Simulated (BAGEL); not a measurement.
# C4H5 (SMILES C=[C]C=C): ROHF/6-31G(d) (density fitting with qzvpp-jkfit, spherical functions)

Aim: the vertical doublet–quartet gap of C4H5 at ROHF/6-31G* (density fitting with qzvpp-jkfit, spherical functions), from 2 runs. 

The results are computed with BAGEL 1.2.2.

2 further runs of the same task are left out: 2 set aside as unsound or not needed.

### 1 Starting point

C4H5 has 9 atoms, charge 0, and is taken as a doublet. SMILES: `C=[C]C=C`. Geometry: relaxed at GFN2-xTB.

Bond lengths: C1–C2 1.287 Å, C2–C3 1.345 Å, C3–C4 1.375 Å, C1–H5 1.083 Å, C1–H6 1.083 Å, C3–H7 1.085 Å, C4–H8 1.075 Å, C4–H9 1.074 Å. Angles: C1–C2–C3 179.8°, C2–C3–C4 125.0°, C2–C1–H5 122.5°, C2–C1–H6 122.6°, C2–C3–H7 116.5°, C4–C3–H7 118.5°, C3–C4–H8 121.0°, C3–C4–H9 121.0°, H5–C1–H6 114.9°, H8–C4–H9 117.9°.

### 2 A single-point energy at ROHF/6-31G(d) (density fitting with qzvpp-jkfit, spherical functions)

File job.json:

```json
{ "bagel" : [

{
  "title" : "molecule",
  "basis" : "6-31gs.json",
  "df_basis" : "qzvpp-jkfit",
  "angstrom" : true,
  "geometry" : [
    { "atom" : "C", "xyz" : [      -1.010780,       1.594000,       0.215200 ] },
    { "atom" : "C", "xyz" : [      -0.130300,       0.660830,       0.109590 ] },
    { "atom" : "C", "xyz" : [       0.793630,      -0.310760,      -0.002490 ] },
    { "atom" : "C", "xyz" : [       0.518740,      -1.633800,      -0.255980 ] },
    { "atom" : "H", "xyz" : [      -1.347270,       2.175460,      -0.633820 ] },
    { "atom" : "H", "xyz" : [      -1.468250,       1.859700,       1.160130 ] },
    { "atom" : "H", "xyz" : [       1.829530,      -0.011780,       0.122920 ] },
    { "atom" : "H", "xyz" : [      -0.492430,      -1.974960,      -0.386070 ] },
    { "atom" : "H", "xyz" : [       1.307130,      -2.358690,      -0.329480 ] }
  ]
},

{
  "title" : "rohf",
  "nopen" : 1
},

{
  "title" : "print",
  "file" : "orbitals.molden",
  "orbitals" : true
}

]}
```

The basis set 6-31G* is read from a file made from the Basis Set Exchange's data (not shown).

Launch:

```
$ BAGEL_NUM_THREADS=1 BAGEL job.json > job.out
```

The program printed:

```text
* using 1 threads per process

  ===============================================================
  ===============================================================

  *** Geometry ***

  { "atom" : "C", "xyz" : [     -1.910097,      3.012223,      0.406669 ] },
  { "atom" : "C", "xyz" : [     -0.246231,      1.248788,      0.207095 ] },
  { "atom" : "C", "xyz" : [      1.499743,     -0.587251,     -0.004705 ] },
  { "atom" : "C", "xyz" : [      0.980277,     -3.087435,     -0.483732 ] },
  { "atom" : "H", "xyz" : [     -2.545971,      4.111024,     -1.197746 ] },
  { "atom" : "H", "xyz" : [     -2.774590,      3.514324,      2.192328 ] },
  { "atom" : "H", "xyz" : [      3.457311,     -0.022261,      0.232285 ] },
  { "atom" : "H", "xyz" : [     -0.930558,     -3.732134,     -0.729567 ] },
  { "atom" : "H", "xyz" : [      2.470118,     -4.457278,     -0.622627 ] },

  Number of auxiliary basis functions:      390

  Since a DF basis is specified, we compute 2- and 3-index integrals:
    o Being stored without compression. Storage requirement is 0.014 GB

  Number of basis functions:       66
  Number of electrons      :       29

    * METHOD: MOLECULE                             0.13

  *** Open-shell HF ***

  === Nuclear Repulsion ===
    96.7071098472

      * DIIS with orbital gradients will be used.

  === ROHF iteration (6-31gs.json) ===
      0       -154.17312554          0.03060976           0.06
      1       -154.25687920          0.00952703           0.05
      2       -154.26503953          0.00313649           0.05
      3       -154.26611550          0.00132691           0.06
      4       -154.26647272          0.00061439           0.06
      5       -154.26663280          0.00047066           0.06
      6       -154.26686174          0.00042425           0.05
      7       -154.26712219          0.00038426           0.05
      8       -154.26725782          0.00026425           0.06
      9       -154.26728405          0.00008778           0.06
     10       -154.26811922          0.00005189           0.06
     11       -154.26782912          0.00001687           0.06
     12       -154.26793194          0.00000795           0.06
     13       -154.26793581          0.00000253           0.06
     14       -154.26792897          0.00000090           0.05
     15       -154.26793028          0.00000043           0.05
     16       -154.26792991          0.00000012           0.05
     17       -154.26793013          0.00000007           0.06
     18       -154.26793014          0.00000006           0.06
     19       -154.26793017          0.00000003           0.05
     20       -154.26793016          0.00000001           0.06
     21       -154.26793014          0.00000000           0.05
    * SCF iteration converged.

    * S^2 (ROHF) is 0.7500

    * Permanent dipole moment:
           (   -0.024113,     0.011358,    -0.000146) a.u.

    * METHOD: ROHF                                 1.29

    * METHOD: PRINT                                0.01

  ===============================================================
```

Run time: 1.6 s. Hardware: 1 thread of Arm Neoverse V2, shared host; peak memory 0.081 GiB.

### 3 The quartet

File hf.json:

```json
{ "bagel": [

{
  "title": "molecule",
  "basis": "6-31gs.json",
  "df_basis": "qzvpp-jkfit",
  "angstrom": "true",
  "geometry": [
    { "atom": "C", "xyz": [      -1.010780,       1.594000,       0.215200 ] },
    { "atom": "C", "xyz": [      -0.130300,       0.660830,       0.109590 ] },
    { "atom": "C", "xyz": [       0.793630,      -0.310760,      -0.002490 ] },
    { "atom": "C", "xyz": [       0.518740,      -1.633800,      -0.255980 ] },
    { "atom": "H", "xyz": [      -1.347270,       2.175460,      -0.633820 ] },
    { "atom": "H", "xyz": [      -1.468250,       1.859700,       1.160130 ] },
    { "atom": "H", "xyz": [       1.829530,      -0.011780,       0.122920 ] },
    { "atom": "H", "xyz": [      -0.492430,      -1.974960,      -0.386070 ] },
    { "atom": "H", "xyz": [       1.307130,      -2.358690,      -0.329480 ] }
  ]
},

{
  "title": "rohf",
  "nopen": 3
},

{
  "title": "print",
  "file": "orbitals.molden",
  "orbitals": "true"
}

]}
```

The basis set 6-31G* is read from a file made from the Basis Set Exchange's data (not shown).

Launch:

```
$ BAGEL_NUM_THREADS=1 BAGEL hf.json > hf.out
```

The program printed:

```text
* using 1 threads per process

  ===============================================================
  ===============================================================

  *** Geometry ***

  { "atom" : "C", "xyz" : [     -1.910097,      3.012223,      0.406669 ] },
  { "atom" : "C", "xyz" : [     -0.246231,      1.248788,      0.207095 ] },
  { "atom" : "C", "xyz" : [      1.499743,     -0.587251,     -0.004705 ] },
  { "atom" : "C", "xyz" : [      0.980277,     -3.087435,     -0.483732 ] },
  { "atom" : "H", "xyz" : [     -2.545971,      4.111024,     -1.197746 ] },
  { "atom" : "H", "xyz" : [     -2.774590,      3.514324,      2.192328 ] },
  { "atom" : "H", "xyz" : [      3.457311,     -0.022261,      0.232285 ] },
  { "atom" : "H", "xyz" : [     -0.930558,     -3.732134,     -0.729567 ] },
  { "atom" : "H", "xyz" : [      2.470118,     -4.457278,     -0.622627 ] },

  Number of auxiliary basis functions:      390

  Since a DF basis is specified, we compute 2- and 3-index integrals:
    o Being stored without compression. Storage requirement is 0.014 GB

  Number of basis functions:       66
  Number of electrons      :       29

    * METHOD: MOLECULE                             0.13

  *** Open-shell HF ***

  === Nuclear Repulsion ===
    96.7071098472

      * DIIS with orbital gradients will be used.

  === ROHF iteration (6-31gs.json) ===
      0       -154.00147971          0.02952810           0.05
      1       -154.09813338          0.01026705           0.06
      2       -154.11129214          0.00396077           0.05
      3       -154.11375975          0.00203062           0.05
      4       -154.11446224          0.00048290           0.06
      5       -154.11459844          0.00025715           0.06
      6       -154.11462781          0.00010808           0.06
      7       -154.11464627          0.00010354           0.06
      8       -154.11465488          0.00010003           0.06
      9       -154.11466239          0.00009513           0.06
     10       -154.11467138          0.00009055           0.06
     11       -154.11468928          0.00008131           0.06
     12       -154.11452773          0.00006349           0.06
     13       -154.11479452          0.00004346           0.06
     14       -154.11458603          0.00003530           0.06
     15       -154.11498751          0.00003022           0.06
     16       -154.11478869          0.00001057           0.06
     17       -154.11482649          0.00000384           0.06
     18       -154.11485622          0.00000130           0.06
     19       -154.11485354          0.00000082           0.06
     20       -154.11485599          0.00000037           0.06
     21       -154.11485574          0.00000013           0.06
     22       -154.11485552          0.00000006           0.06
     23       -154.11485546          0.00000004           0.06
     24       -154.11485548          0.00000002           0.06
     25       -154.11485546          0.00000001           0.06
     26       -154.11485545          0.00000001           0.06
    * SCF iteration converged.

    * S^2 (ROHF) is 3.7500

    * Permanent dipole moment:
           (    0.119508,    -0.188094,    -0.025734) a.u.

    * METHOD: ROHF                                 1.60

    * METHOD: PRINT                                0.01

  ===============================================================
```

Run time: 1.9 s. Hardware: 1 thread of Arm Neoverse V2, shared host; peak memory 0.081 GiB.

### 4 What came out

Level: ROHF/6-31G* (density fitting with qzvpp-jkfit, spherical functions).

```
                                        quantity          value
                           doublet: total energy  -154.26793 Eh
                          doublet: dipole moment         0.07 D
                                   doublet: ⟨S²⟩          0.750
                           quartet: total energy  -154.11486 Eh
                          quartet: dipole moment         0.57 D
                                   quartet: ⟨S²⟩          3.750
vertical energy of the quartet above the doublet       4.165 eV
```

At this shape the quartet lies 4.17 eV (402 kJ/mol) above the doublet.
